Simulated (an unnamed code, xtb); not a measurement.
**Two isomers of FH3PSi−**

We compare a, `F[P-][SiH3]`, a singlet, with b, `F[SiH-]P`, a singlet. Both are isolated ions in the gas phase, relaxed with BLYP-D3(BJ)/def2-SVPD; the shapes shown needn't be the lowest conformers.

a (Å):

```xyz
6

F     2.1650    1.1804    0.9973
P     2.3307    0.3769   -0.5905
Si    0.3196   -0.5542   -0.7223
H    -0.1155   -1.6181    0.2920
H     0.3224   -1.2870   -2.0553
H    -0.9413    0.3163   -0.7732
```

b (Å):

```xyz
6

F     0.4927   -0.6463   -1.3341
P     0.5136   -0.2977    1.8156
Si   -0.4147    0.4626   -0.2982
H     0.6655    1.6017   -0.2790
H     0.2157    0.9330    2.5152
H    -0.6605   -0.9489    2.3596
```

Question: Which of the two would you expect CCSD(T)/def2-SVPD + ΔMP2/def2-TZVPPD electronic energies to favour?

Answer: Structure b; the calculation gives E(b) − E(a) = −98.3 kJ/mol.

The same difference at several levels:

```csv
level,geometry,E(b) − E(a) (kJ/mol),departure from the last row (kJ/mol),"job, with rough time for the two"
GFN2-xTB,GFN2-xTB,−3.2,+95.1,optimisation
HF/STO-3G,GFN2-xTB,−95.3,+3.0,"single point, 0.18 s"
r2SCAN-D4/def2-SVPD,GFN2-xTB,−79.0,+19.3,"single point, 2.1 s"
BLYP-D3(BJ)/def2-SVPD,BLYP-D3(BJ)/def2-SVPD,−99.6,−1.3,"optimisation, 13 s"
HF/def2-SVPD,BLYP-D3(BJ)/def2-SVPD,−92.4,+5.9,part of the CCSD(T) run
MP2/def2-SVPD,BLYP-D3(BJ)/def2-SVPD,−103.4,−5.1,part of the CCSD(T) run
CCSD(T)/def2-SVPD,BLYP-D3(BJ)/def2-SVPD,−104.5,−6.2,single point
CCSD(T)/def2-SVPD + ΔMP2/def2-TZVPPD,BLYP-D3(BJ)/def2-SVPD,−98.3,,"single point, 15 s"
```

As drawn, b has 1 F–Si, 2 P–H in place of 1 F–P, 2 Si–H.

None of the levels shown reverses the order. The largest departure from CCSD(T)/def2-SVPD + ΔMP2/def2-TZVPPD is that of GFN2-xTB, 95.1 kJ/mol. The last row adds to CCSD(T) the change of the MP2 difference between the two basis sets, here +6.2 kJ/mol.

With harmonic frequencies from BLYP-D3(BJ)/def2-SVPD (ideal gas, rigid rotor, one conformer each, 200 K, 1 atm): on the last row, ΔE + ΔZPE = −97.3, ΔH = −97.1, ΔG = −97.6 kJ/mol.

The correlated steps freeze 11 core orbitals. Mirror images aren't counted in ΔG. Programs: unnamed code, xtb 6.7.1; the last row on 1 thread of Intel(R) Xeon(R) 6975P-C (Granite Rapids) on a shared host.

Wall time of the runs with 6 atoms in the input: unnamed code (12 runs), 0.08 to 24 s each. They ran on one thread of Intel Xeon 6975P-C (Granite Rapids). The machines were shared with other jobs. The unnamed code was a development build.
